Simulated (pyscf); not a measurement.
## Addition across a multiple bond or ene-type step: H₂S + H₂C=CH₂ → H₃C–CH₂–SH

Gas phase, singlet surface, charge 0. Bonds broken: S1–H2. Bonds formed: S1–C4, H2–C5. Optimised with ωB97X-D3(BJ)/def2-SVP in PySCF. Correlated levels are frozen-core, on RHF or UHF. ΔMP2 is the change of the MP2 total energy from the triple- to the quadruple-zeta basis.

Transition state (Å):

```xyz
9

S      0.2526    -1.1550     0.5189
H     -1.2037    -0.2742     0.5188
H      0.9333    -2.1338     1.1826
C     -0.4193     0.6515    -1.1239
C     -1.5693     0.6664    -0.3248
H      0.4190     1.3257    -0.9311
H     -0.3595     0.0396    -2.0274
H     -2.4860     0.2331    -0.7428
H     -1.7085     1.5178     0.3524
```

One imaginary mode, 1331i cm⁻¹; descent along it reached the two sides named, in the forms told below.

```csv
bond,change,reactant side (Å),saddle,product side
S1–H2,breaks,1.344,1.702,2.6
S1–C4,forms,3.3,2.533,1.824
H2–C5,forms,3.3,1.315,1.101
```

Electronic energies relative to the separated reactants (kJ/mol):

| level | barrier | reaction energy | reverse barrier |
|---|---|---|---|
| ωB97X-D3(BJ)/def2-TZVP | 213.5 | -113.7 | 327.2 |
| PBE/def2-TZVP | 159.8 | -102.2 | 262.0 |
| r²SCAN/def2-TZVP | 173.0 | -106.5 | 279.5 |
| B3LYP-D3(BJ)/def2-TZVP | 188.3 | -95.0 | 283.4 |
| PBE0-D3(BJ)/def2-TZVP | 180.4 | -117.7 | 298.1 |
| M06-2X/def2-TZVP | 209.4 | -104.9 | 314.4 |
| ωB97M-D3(BJ)/def2-TZVP | 212.6 | -100.0 | 312.6 |
| HF/def2-TZVP | 295.4 | -74.8 | 370.2 |
| MP2/def2-QZVPP | 201.7 | -108.3 | 310.0 |
| CCSD/def2-TZVPP | 231.3 | -92.8 | 324.0 |
| CCSD(T)/def2-TZVPP | 209.1 | -94.0 | 303.1 |
| CCSD(T)/def2-TZVPP + ΔMP2(QZVPP) | 204.9 | -95.7 | 300.5 |

With CCSD(T)/def2-TZVPP + ΔMP2(QZVPP) energies and thermal terms (ideal gas, 1 atm, RRHO with modes under 100 cm⁻¹ raised to 100, one conformer, R ln 2 for rigid chiral ones), in kJ/mol:

```csv
T (K),ΔH‡,ΔG‡,ΔH,ΔG
298,201.1,243.0,-78.0,-37.6
600,202.5,285.1,-77.8,+3.6
900,205.6,325.7,-75.2,+43.8
1200,209.0,365.2,-71.5,+82.9
```

The saddle has a mirror plane, which the descent keeps: on the product side it ends with the methyl group eclipsed, at a top of its rotation and not in a stable conformer, 14.9 kJ/mol over the lowest minimum found and 312.3 kJ/mol under the saddle at ωB97X-D3(BJ). One saddle was located; it need not be the lowest between these sides. The CCSD(T) − MP2 part came from the unnamed code, without density fitting, on the same reference.
